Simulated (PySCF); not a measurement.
**quartet CN: levels of theory compared**

Aim: a comparison of 6 runs (U-r2SCAN/STO-3G, U-wB97X-V/STO-3G, UPBE/STO-3G, UPBE0/STO-3G, USVWN5/STO-3G, FCI/STO-3G) of quartet CN. The job is set up through a Python script.

The results are computed with PySCF 2.14.0.

20 further runs of the same task are left out: 6 that didn't finish, 14 set aside as unsound or not needed.

## Step 1: Starting point

The species is CN (2 atoms), meant as a quartet with charge 0. SMILES of the parent species: `[C]#N`. Geometry: relaxed at PBE0-D4/def2-TZVP. That shape belongs to the parent species and isn't relaxed for this state.

Bond lengths: C1–N2 1.160 Å.

## Step 2: A single-point energy at U-r2SCAN/STO-3G (run 1)

geometry.xyz reads:

```xyz
2

C      0.495600    -0.160400     0.255200
N     -0.495600     0.160400    -0.255200
```

calc.py reads:

```python
from pyscf import gto, dft

molecule = gto.M(
    atom='geometry.xyz',
    verbose=3,
    max_memory=1860,
    basis='sto-3g',
    spin=3,
)

ks = dft.UKS(molecule, xc='r2scan')
ks.grids.level = 5
ks.conv_tol = 1e-10
ks.kernel()
if not ks.converged:
    ks = ks.newton().run(ks.mo_coeff, ks.mo_occ)

etot = ks.e_tot
print('E = %.10f Eh' % etot)
```

The run is started by

```sh
$ OMP_NUM_THREADS=1 python calc.py
```

The log of the run:

```text
WARN: HOMO 0.0700930562689618 >= LUMO -0.318287061113073

WARN: HOMO 0.0203731166059743 >= LUMO -0.21225727810493

WARN: HOMO 0.0120160174082209 >= LUMO -0.209081659976055

WARN: HOMO -0.00639180181011079 >= LUMO -0.170912300401939

WARN: HOMO -0.00625141648892402 >= LUMO -0.16933504961746

WARN: HOMO -0.00586996842150855 >= LUMO -0.16954580659142

WARN: HOMO -0.00595932563454193 >= LUMO -0.16945807839438

WARN: HOMO -0.00596373572634179 >= LUMO -0.169399158658434

WARN: HOMO -0.00596577753939398 >= LUMO -0.169397586843744

WARN: HOMO -0.00596601186338874 >= LUMO -0.169397659866987

WARN: HOMO -0.00596601853925693 >= LUMO -0.169397686344253

converged SCF energy = -91.2063866628848  <S^2> = 3.7542905  2S+1 = 4.0021447
E = -91.2063866629 Eh
```

Wall time 2.5 s (1 thread of Arm Neoverse V1, shared host); peak memory 0.16 GiB.

## Step 3: The energy at U-wB97X-V/STO-3G (run 2)

input.xyz reads:

```xyz
2

C      0.495600    -0.160400     0.255200
N     -0.495600     0.160400    -0.255200
```

input.py reads:

```python
from pyscf import gto, dft

mol = gto.M(
    atom='input.xyz',
    spin=3,
    verbose=3,
    max_memory=1860,
    basis='sto-3g',
)

calc0 = dft.UKS(mol)
calc0.xc = 'wb97x-v'
calc0.conv_tol = 1e-10
calc0.grids.level = 5
calc0.nlcgrids.level = 1
calc0.kernel()
if not calc0.converged:
    calc0 = calc0.newton().run(calc0.mo_coeff, calc0.mo_occ)

energy = calc0.e_tot
print('E = %.10f Eh' % energy)
```

The run is started by

```sh
$ OMP_NUM_THREADS=1 python input.py
```

The log of the run:

```text
WARN: HOMO 0.149371844761154 >= LUMO -0.329786880951419

converged SCF energy = -91.1747106955677  <S^2> = 3.7502304  2S+1 = 4.0001152
E = -91.1747106956 Eh
```

Run time: 6.9 s. Hardware: 1 thread of Arm Neoverse V1, shared host; peak memory 0.15 GiB.

Runs 3 to 4 aren't shown in full; the table further down has their settings and results.

## Step 4: A single-point energy at USVWN5/STO-3G (run 5)

input.py reads:

```python
from pyscf import gto, dft

mol = gto.Mole()
mol.atom = 'C 0.495600 -0.160400 0.255200; N -0.495600 0.160400 -0.255200'
mol.spin = 3
mol.max_memory = 1860
mol.basis = 'sto-3g'
mol.verbose = 4
mol.charge = 0
mol.build()

mf = dft.UKS(mol, xc='svwn')
mf.conv_tol = 1e-10
mf.grids.level = 5
mf.kernel()
if not mf.converged:
    mf = mf.newton().run(mf.mo_coeff, mf.mo_occ)

etot = mf.e_tot
print('E(%s) = %.9f' % ('SVWN5', etot))
```

The run is started by

```sh
$ OMP_NUM_THREADS=1 python input.py
```

The log of the run:

```text
PySCF version 2.14.0

[INPUT] num. atoms = 2
[INPUT] num. electrons = 13
[INPUT] charge = 0
[INPUT] spin (= nelec alpha-beta = 2S) = 3
[INPUT] symmetry False subgroup None
[INPUT] Mole.unit = angstrom
[INPUT] Symbol           X                Y                Z      unit          X                Y                Z       unit  Magmom
[INPUT]  1 C      0.495600000000  -0.160400000000   0.255200000000 AA    0.936548267334  -0.303112070380   0.482258106989 Bohr   0.0
[INPUT]  2 N     -0.495600000000   0.160400000000  -0.255200000000 AA   -0.936548267334   0.303112070380  -0.482258106989 Bohr   0.0

nuclear repulsion = 19.1577415813587
number of shells = 6
number of NR pGTOs = 30
number of NR cGTOs = 10
basis = sto-3g
ecp = {}

[... 38 lines left out ...]
[... the frontier-level lines of each cycle are left out ...]
[... 17 lines left out ...]
[... 17 lines left out ...]
[... 17 lines left out ...]
[... 17 lines left out ...]
[... 5 lines left out ...]

cycle= 14 E= -90.4105069585109  delta_E= 4.82e-09  |g|= 2.08e-05  |ddm|= 0.00073


cycle= 15 E= -90.4105069641398  delta_E= -5.63e-09  |g|= 1.38e-06  |ddm|= 0.000573


cycle= 16 E= -90.4105069641631  delta_E= -2.33e-11  |g|= 7.55e-08  |ddm|= 3.65e-05


Extra cycle  E= -90.4105069641631  delta_E=    0  |g|= 9.7e-08  |ddm|= 3.7e-06
converged SCF energy = -90.4105069641631  <S^2> = 3.7514247  2S+1 = 4.0007123
E(SVWN5) = -90.410506964
```

It took 1.7 s on 1 thread of Arm Neoverse V1, shared host; peak memory 0.12 GiB.

## Step 5: The energy at FCI/STO-3G (run 6)

run.py reads:

```python
from pyscf import gto, scf, mcscf

molecule = gto.M(
    atom='''
C      0.495600    -0.160400     0.255200
N     -0.495600     0.160400    -0.255200
''',
    spin=3,
    verbose=3,
    charge=0,
    basis='sto-3g',
    max_memory=1860,
)

mf = scf.ROHF(molecule)
mf.conv_tol = 1e-10
mf.kernel()
if not mf.converged:
    mf = mf.newton().run(mf.mo_coeff, mf.mo_occ)

cas = mcscf.CASCI(mf, mf.mo_coeff.shape[-1] - 2, (molecule.nelec[0] - 2, molecule.nelec[1] - 2))  # full CI above the frozen core
cas.fix_spin_(ss=3.75)
cas.kernel()
e_tot = cas.e_tot
print(f'total energy: {e_tot:.8f} hartree')
```

The run is started by

```sh
$ OMP_NUM_THREADS=1 python run.py
```

The log of the run:

```text
converged SCF energy = -90.801222947343
CASCI E = -90.9187936788021  E(CI) = -23.8237774155794  S^2 = 3.7500000
total energy: -90.91879368 hartree
```

It took 0.89 s on 1 thread of Arm Neoverse V1, shared host; peak memory 0.12 GiB.

## Step 6: The series

```csv
run,level,nlc grid,integration grid,energy (Eh),dipole moment (D) of the reference,HOMO energy (eV),⟨S²⟩,wall time
1,U-r2SCAN/STO-3G,–,5,-91.206387,1.16,-0.16,3.754,2.5 s
2,U-wB97X-V/STO-3G,1,5,-91.174711,1.07,-2.88,3.750,6.9 s
3,UPBE/STO-3G,–,5,-91.125508,0.85,0.36,3.752,2 s
4,UPBE0/STO-3G,–,5,-91.100996,1.13,-0.40,3.750,1.9 s
5,USVWN5/STO-3G,–,5,-90.410507,0.75,0.52,3.751,1.7 s
6,FCI/STO-3G,–,–,-90.918794,1.76,–,–,0.89 s
```

## Step 7: What came out

| quantity | value |
| --- | --- |
| run 6: total energy | -90.91879 Eh |
| run 6: dipole moment (Hartree–Fock density) | 1.76 D |
| run 6: correlation energy (2 core orbitals frozen) | -117.6 mEh |

In words: Over runs 1, 2, 3, 4, 5 the dipole moment (its size) runs from 0.75 D (USVWN5/STO-3G) to 1.16 D (U-r2SCAN/STO-3G). Totals of different functionals can't be ranked against each other. In runs 1, 2, 3, 4, 5, 6 the basis is minimal, so the values are rough. All runs together took 16 s, the longest 6.9 s.
